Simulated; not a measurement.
System: rock-salt RbI. Method: HSE06 (PAW).

Run with plane-wave cutoff 460 eV, 6×6×6 k mesh, Fermi–Dirac smearing 0.01 eV, scalar-relativistic PAW data made under PBE.

On both sides of the equilibrium volume: at 50.299 Å³/atom the pressure is 0.27 GPa and the direct gap at Γ 4.852 eV; at 52.878 Å³/atom they are -0.23 GPa and 4.739 eV. The fitted bulk modulus is 9.9 GPa.

Question: Work out the volume deformation potential of this gap and its pressure coefficient, in two ways.

Answer: a_V = dE_g/d ln V = (4.739 − 4.852)/ln(52.878/50.299) = -2.26 eV. Since dP = −B d ln V, dE_g/dP = −a_V/B = 228 meV/GPa. Straight from the pressures: (4.852 − 4.739)/(0.27 − (-0.23)) = 226 meV/GPa. At this level and over this range the gap at Γ widens under pressure.

Spin–orbit coupling is not included; with these elements it can move the gap by several tenths of an eV or more.
